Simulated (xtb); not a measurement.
C$_{2}$H$_{3}$O, doublet, geometry from GFN2-xTB.

The xtb input:
```
$ xtb mol.xyz --gfn 2 --chrg 0 --uhf 1 --json

# file mol.xyz
6

C     -0.98280623    -0.64031730     0.00918186
C      0.00892753     0.45680593     0.00356209
H     -0.51469410    -1.62955370    -0.00565307
H     -1.60234727    -0.53869636     0.89822118
H     -1.62802750    -0.52448715    -0.85962290
O      1.19854263     0.47422569    -0.01367611
```

**Question.** Predict the total energy from GFN2-xTB (xtb).

**Answer.** -9.7773 Eh

**Question.** What partial charges in atom order does GFN2-xTB give?

**Answer.** C1 -0.12, C2 0.13, H3 0.07, H4 0.08, H5 0.08, O6 -0.25

**Question.** Estimate the dipole moment that GFN2-xTB returns for this input.

**Answer.** 2.84 D
